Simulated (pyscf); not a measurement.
Routes from H₃C–GeH₃ + H₂

The steps listed break two or three bonds and form two. Each was searched with GFN2-xTB (tblite) first. Optimised with ωB97X-D3(BJ)/def2-SVP in PySCF. Energies: ωB97M-D3(BJ)/def2-TZVP, eV, from the separated reactants, singlet surface; ΔG‡ with ideal gas, 1 atm, RRHO with modes under 100 cm⁻¹ raised to 100, one conformer, R ln 2 for chiral ones without a mode under 150 cm⁻¹.

```tsv
products	type	ΔE‡	ΔE	ΔG‡ 298 K	ΔG‡ 900 K	ν‡ (cm⁻¹)
H₃C–GeH: [singlet] + H₂ + H₂	multi-bond step	3.29	+1.82	3.53	4.17	1677i
CH₄ + GeH₄	four-centre exchange	3.44	-0.45	3.78	4.50	1978i
H₃C–GeH₃ + H₂	four-centre exchange (of H on carbon)	5.04	0.00	5.32	6.08	2213i
```

Plain bond fissions and candidates not yet searched are not listed, and one of them may be faster. Each barrier is that of the saddle found; lower ones may exist. Elements up to Kr have no core potential and no relativistic terms here.
